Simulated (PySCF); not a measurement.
Electrostatic solvation of a mixed set.

Level: PBE0/pcSseg-1 in PySCF, non-relativistic, each on one gas-phase PBE0-D3(BJ)/def2-SVP geometry that isn't relaxed in the solvent. The solvent is an IEF-PCM continuum (van der Waals radii × 1.2). Only the electrostatic response of the medium enters.

Question: Order them by E(solvent) − E(gas) in chloroform (ε = 4.711), most negative first (kcal/mol).
A. `[CH2:1]=[C:2]([CH3:3])[C@H:4]1[CH2:5][CH2:6][O:7][BH:8][O:9]1` with C1–C2–C4–C5 -117°, C2–C4–C5–C6 176°, C4–C5–C6–O7 -52°, C5–C6–O7–B8 26°, C6–O7–B8–O9 1°
B. `CB(C)N1BNBNB1`
C. `[CH2:1]=[N:2][C@:3]12[CH2:4][C@:5]([B:6]([OH:7])[OH:8])([CH2:9]1)[CH2:10]2` with C1–N2–C3–C4 122°, C4–C5–B6–O7 2°, C5–B6–O7–H 180°, C5–B6–O8–H -179°
D. `[F][Cu]` (copper monofluoride)
E. `[CH2:1]1[CH2:2][NH:3][CH2:4][CH2:5][NH:6]1` with N6–C1–C2–N3 52°, C1–C2–N3–C4 -51°, C2–N3–C4–C5 51°, N3–C4–C5–N6 -52°
F. `N#Cc1ccnc(N)c1`
G. `[CH3:1][CH:2]([CH3:3])[C:4]1=[CH:5][O:6][BH2-:7][O+:8]=[CH:9]1` with C1–C2–C4–C5 -106°, C4–C5–O6–B7 16°, C5–O6–B7–O8 -40°, O6–B7–O8–C9 39°, C2–C4–C9–O8 178°

Answer: D (-15.7), C (-8.3), F (-7.4), G (-5.1), E (-4.3), A (-3.7), B (-2.0).

```json
{"SMILES": "[F][Cu]", "charge": "0", "ΔE (kcal/mol)": "-15.7", "polarisation term (kcal/mol)": "-17.9", "HOMO shift (eV)": "+0.76", "dipole gas (D)": "5.23", "dipole solvent (D)": "6.08", "atoms": "2"}
{"SMILES": "C=N[C@]12C[C@](B(O)O)(C1)C2", "charge": "0", "ΔE (kcal/mol)": "-8.3", "polarisation term (kcal/mol)": "-9.2", "HOMO shift (eV)": "-0.19", "dipole gas (D)": "3.53", "dipole solvent (D)": "4.12", "atoms": "20"}
{"SMILES": "N#Cc1ccnc(N)c1", "charge": "0", "ΔE (kcal/mol)": "-7.4", "polarisation term (kcal/mol)": "-8.3", "HOMO shift (eV)": "+0.21", "dipole gas (D)": "3.96", "dipole solvent (D)": "4.70", "atoms": "14"}
{"SMILES": "CC(C)C1=CO[BH2-][O+]=C1", "charge": "0", "ΔE (kcal/mol)": "-5.1", "polarisation term (kcal/mol)": "-5.9", "HOMO shift (eV)": "-0.03", "dipole gas (D)": "5.13", "dipole solvent (D)": "6.14", "atoms": "20"}
{"SMILES": "C1CNCCN1", "charge": "0", "ΔE (kcal/mol)": "-4.3", "polarisation term (kcal/mol)": "-4.7", "HOMO shift (eV)": "+0.01", "dipole gas (D)": "0.00", "dipole solvent (D)": "0.00", "atoms": "16"}
{"SMILES": "C=C(C)[C@H]1CCOBO1", "charge": "0", "ΔE (kcal/mol)": "-3.7", "polarisation term (kcal/mol)": "-4.2", "HOMO shift (eV)": "+0.05", "dipole gas (D)": "3.26", "dipole solvent (D)": "4.07", "atoms": "20"}
{"SMILES": "CB(C)N1BNBNB1", "charge": "0", "ΔE (kcal/mol)": "-2.0", "polarisation term (kcal/mol)": "-2.2", "HOMO shift (eV)": "+0.03", "dipole gas (D)": "0.95", "dipole solvent (D)": "1.10", "atoms": "20"}
```

Over the 7 neutral species the correlation coefficient of ΔE with the squared gas-phase dipole is -0.69. The polarisation term is half the interaction of the solute with the induced surface charges.

Timing: 14 timed runs behind this (PBE0/pcSseg-1 NMR shielding; inputs of 2 to 20 atoms) took 2.4 s to 1.9 min of wall time each (median 71 s), on one thread of various AMD EPYC, Arm Neoverse and Intel Xeon processors (where recorded). Some hosts were shared with other jobs, which can slow a run.
